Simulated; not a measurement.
CH3NOS (`N=C(O)S`). Charge 0, multiplicity 1.

```json
{"atom": "N1", "x (Å)": "0.917", "y (Å)": "-0.691", "z (Å)": "-0.202"}
{"atom": "C2", "x (Å)": "-0.047", "y (Å)": "-0.016", "z (Å)": "0.245"}
{"atom": "O3", "x (Å)": "-0.368", "y (Å)": "-0.045", "z (Å)": "1.546"}
{"atom": "S4", "x (Å)": "-1.182", "y (Å)": "1.073", "z (Å)": "-0.567"}
{"atom": "H5", "x (Å)": "1.063", "y (Å)": "-0.589", "z (Å)": "-1.198"}
{"atom": "H6", "x (Å)": "0.266", "y (Å)": "-0.645", "z (Å)": "1.962"}
{"atom": "H7", "x (Å)": "-0.647", "y (Å)": "0.912", "z (Å)": "-1.785"}
```

Problem. What are the harmonic wavenumbers in cm⁻¹ at PBE0-D4/def2-TZVP (finite differences of forces, unscaled)? (Estimate.)

Solution. Computed: 238, 363, 477, 512, 653, 712, 786, 946, 1067, 1220, 1379, 1732, 2733, 3591, 3782.

Problem. Is this a minimum?

Solution. Yes, all 15 modes are real.

Problem. Give the ideal-gas thermochemistry at 298.15 K and 1 bar (rigid rotor, harmonic oscillator; point group Cs, symmetry number 1).

Solution. Zero-point energy 120.8 kJ/mol; H(298) − E = 135.2 kJ/mol; entropy 289.8 J/(mol·K), of which translation 163.0, rotation 104.1, vibration 22.6; G(298) − E = 48.8 kJ/mol.

Problem. And at 400, 500, 600, 800 and 1000 K?

Solution. 
| T (K) | H − E (kJ/mol) | S (J/mol/K) | G − E (kJ/mol) |
| --- | --- | --- | --- |
| 400 | 143.3 | 313.1 | 18.1 |
| 500 | 152.5 | 333.5 | -14.2 |
| 600 | 162.6 | 351.9 | -48.5 |
| 800 | 184.9 | 383.8 | -122.2 |
| 1000 | 209.1 | 410.8 | -201.7 |

Problem. Rotational constants (cm⁻¹)?

Solution. 0.3751, 0.17, 0.117.

Wall times of runs on this molecule (7 atoms): PBE0-D4/def2-TZVP relaxation, 21 s; PBE0-D4/def2-TZVP vibrational analysis, 88 s. They ran on 2 threads of AMD EPYC 7R43. The hosts were shared, so the times are rough. The program was a development build.
